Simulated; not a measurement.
# SiO+ (quartet): trial inputs and their diagnosis at distance Si1–O2 = 2.779 Å

2 inputs are run for SiO+ (quartet) as typed; the log has to tell whether the result can be used and what must change.

Program: an electronic-structure code, Gaussian basis. Level of theory: the settings change from run to run. These are calculated values, not measurements.

19 further runs of the same task are left out: 12 that didn't finish, 7 set aside as unsound or not needed.

### 1 What is computed

The geometry derives from a PBE0/def2-TZVP stationary point (not a proven minimum). One bond is set to the value named and the two fragments are kept rigid.

2 atoms, charge 1, spin multiplicity 4.

Atoms are counted from 1 here; the program's logs count them from 0.

No contacts short enough for the rule that draws bonds.

As a file:

```xyz
2

Si    0.0000    0.0000    0.0000
O     0.0000    0.0000    2.7790
```

### 2 Attempt 1

Input file in.yaml:

```yaml
crystal:
  periodic: [false, false, false]
  atoms:
    - {symbol: Si, position_ang: [0.000000, 0.000000, 0.000000]}
    - {symbol: O, position_ang: [0.000000, 0.000000, 2.779000]}
basis:
  gaussian: {orbitals: "6-31G*"}
total_charge: 1
magnetization: {spin_polarized: false, initial_magnetization: 3}
correlation: {active_space: {window: {electrons: 5, orbitals: 5}, places: [1, 2]}}
```

Run with:

```console
dft run in.yaml --threads 1 --pin off --events-out ev --progress --plain --max-ram 2393MiB
```

The log of the run:

```text
Error: invalid value for `correlation.active_space`: name one of window, places and ras
```

It took 0.03 s on 1 thread of Intel Xeon 6975P-C, shared host.

**Diagnosis.** The run was refused. The active space is defined twice. To mend it, keep one definition.

### 3 Attempt 2

Input file in.yaml:

```yaml
crystal:
  periodic: [false, false, false]
  atoms:
    - {symbol: Si, position_ang: [0.000000, 0.000000, 0.000000]}
    - {symbol: O, position_ang: [0.000000, 0.000000, 2.779000]}
basis:
  gaussian: {orbitals: 6-31G}
total_charge: 1
magnetization: {spin_polarized: false, initial_magnetization: 3}
hamiltonian: {xc: pbe0}
correlation: {method: fic_mrcisd_q, electrons: all, active_space: {window: {electrons: 5, orbitals: 5}}}
scf: {lower_state_search: off}
```

The command is unchanged.

The log of the run:

```text
Error: invalid value for `correlation.active_space`: it starts from restricted Hartree–Fock orbitals; set hamiltonian.xc: hf without magnetization.spin_polarized
```

Run time: 0.03 s. Hardware: 1 thread of Intel Xeon 6975P-C, shared host.

What is wrong: The run was refused. An active space is asked on a functional's orbitals. Fix: start from Hartree-Fock.

### 4 How the runs ended

```csv
attempt,level,ended,cause,time
1,"CASSCF(5,5)/6-31G*",refused,the active space is defined twice,0.03 s
2,"MRCISD+Q(5,5)/6-31G",refused,an active space is asked on a functional's orbitals,0.03 s
```

2 refused.
